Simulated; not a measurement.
# What a trial cell of Rb2AsS3 relaxes into

Theory: DFT PBE, scalar-relativistic, plane waves, PAW. Cutoff 420 eV, Γ-centred k mesh, Gaussian smearing, no spin polarisation in the final step.

Rb2AsS3 was placed on the sites of a reported CsAu3S2 cell (P-3m1, No. 164), with As in place of Cs, Rb in place of S, S in place of Au, at a guessed volume.

```xyz
6
Lattice="6.4938 0.0000 0.0000 -3.2469 5.6238 0.0000 0.0000 0.0000 5.3276" Properties=species:S:1:pos:R:3 pbc="T T T"
Rb    3.2469    1.8746    1.5610
Rb    0.0000    3.7492    3.7666
As    0.0000    0.0000    2.6638
S     3.2469    0.0000    0.0000
S    -1.6234    2.8119    0.0000
S     1.6234    2.8119    0.0000
```

Cell and atoms relax at zero pressure; the relaxation can't lower the symmetry of the start. After a coarse first stage the cell is made exact in the group found at 0.06 Å.

The zero of energy is the elements' standard structures at the same level; no fitted shifts are applied.

Task: Describe the relaxed structure.

Result: It ends in P6/mmm (No. 191). Conventional cell: a = 5.682 Å, c = 5.844 Å. Around Rb lie 3 As at 3.28 Å, 3 Rb at 3.28 Å and 6 S at 3.35 Å; As has 6 Rb at 3.28 Å; S has 4 S at 2.84 Å and 4 Rb at 3.35 Å.

```xyz
6
Lattice="5.6819 0.0000 0.0000 -2.8409 4.9207 0.0000 0.0000 0.0000 5.8442" Properties=species:S:1:pos:R:3 pbc="T T T"
Rb    2.8409    1.6402    2.9221
Rb    0.0000    3.2804    2.9221
As    0.0000    0.0000    2.9221
S     2.8409    0.0000    0.0000
S    -1.4205    2.4603    0.0000
S     1.4205    2.4603    0.0000
```

Task: What are its volume, energy, density and gap?

Result: The volume per atom is 27.23 Å³, the density is 3.48 g/cm³ and the energy over the elements is 0.39 eV/atom. The gap on the 12×12×6 mesh is 0 eV (a metal).

The final run used a 12×12×6 mesh on its 6-atom cell and 0.10 eV smearing. The k mesh leaves about 4 meV/atom of noise in metals. A structure relaxed within its symmetry needn't be a true minimum.

Cost: 4 runs of about 3.4 core-minutes in all, on Arm Neoverse V1 (shared hosts).